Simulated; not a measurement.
Input file:

```yaml
crystal:
  periodic: [false, false, false]
  atoms:
    - {symbol: C, position_ang: [-0.003548, -0.006330, 0.000020]}
    - {symbol: H, position_ang: [1.089604, 0.007567, -0.000213]}
    - {symbol: H, position_ang: [-0.562160, 0.933414, -0.002782]}
    - {symbol: H, position_ang: [-0.485164, -0.865553, 0.002755]}
basis:
  gaussian: {orbitals: STO-3G}
total_charge: 1
magnetization: {spin_polarized: true, initial_magnetization: 0}
correlation: {method: ccsdt_q_b, electrons: all}
output: {forces: true}
```

```sh
$ dft run in.yaml --threads 1 --pin off --events-out ev --progress --plain --max-ram 2393MiB
```

Task: Roughly how long does this take on 1 thread of Intel Xeon Platinum 8488C, shared host, and how much host memory?

Result: 3.7 s wall and 0.13 GiB.

```
108 factors; integrals over basis functions are off by at most 1.9e-8 eV
mean field evaluation 1: about -1054.5269 eV, gradient 4.9e0 eV
mean field evaluation 2: about -1054.5283 eV, gradient 4.9e0 eV
mean field evaluation 4: about -1054.7181 eV, gradient 1.7e-1 eV
mean field evaluation 8: about -1054.7182 eV, gradient 3.8e-6 eV
mean field evaluation 16: about -1054.7182 eV, gradient 3.2e-5 eV
mean field -1054.71818434 eV, -38.7601783609 hartree, gradient 3.8e-6 eV, S^2 0.000000; 1 other end points of the search recorded, 0 dependent functions left out
reference -1054.71818434 eV, -38.7601783609 hartree; 4, 4 occupied and 4, 4 virtual orbitals, 108 factors
second order -1.06204076 eV of doubles, -0.00000000 eV of singles
cycle   1  -1.35624094 eV  change   -2.9e-1 eV  update   3.7e-2
cycle   2  -1.49516375 eV  change   -1.4e-1 eV  update   1.3e-2
cycle   3  -1.50082442 eV  change   -5.7e-3 eV  update   2.3e-3
cycle   4  -1.50186636 eV  change   -1.0e-3 eV  update   6.8e-4
cycle   5  -1.50155249 eV  change    3.1e-4 eV  update   1.1e-4
cycle   6  -1.50158727 eV  change   -3.5e-5 eV  update   2.4e-5
cycle   7  -1.50158864 eV  change   -1.4e-6 eV  update   4.9e-6
cycle   8  -1.50158652 eV  change    2.1e-6 eV  update   2.3e-6
cycle   9  -1.50158856 eV  change   -2.0e-6 eV  update   5.7e-7
cycle  10  -1.50158763 eV  change    9.3e-7 eV  update   1.1e-7
perturbative correction -0.00045593 eV, -0.0000167552 hartree
the calculation of the forces begins
Total energy: -1056.22022790 eV, -38.8153774437 hartree
Atom 0 at    -0.003548    -0.006330     0.000020 Å, force     3.310592     5.906233    -0.018799 eV/Å
Atom 1 at     1.089604     0.007567    -0.000213 Å, force     2.088130     0.063611    -0.000560 eV/Å
Atom 2 at    -0.562160     0.933414    -0.002782 Å, force    -1.035439     1.814434    -0.005418 eV/Å
Atom 3 at    -0.485164    -0.865553     0.002755 Å, force    -4.363283    -7.784277     0.024777 eV/Å
Dipole moment:     0.011676     0.020831    -0.000066 e Å
```

Forces (eV/Å):
```
C    3.311  5.906 -0.019
H    2.088  0.064 -0.001
H   -1.035  1.814 -0.005
H   -4.363 -7.784  0.025
```
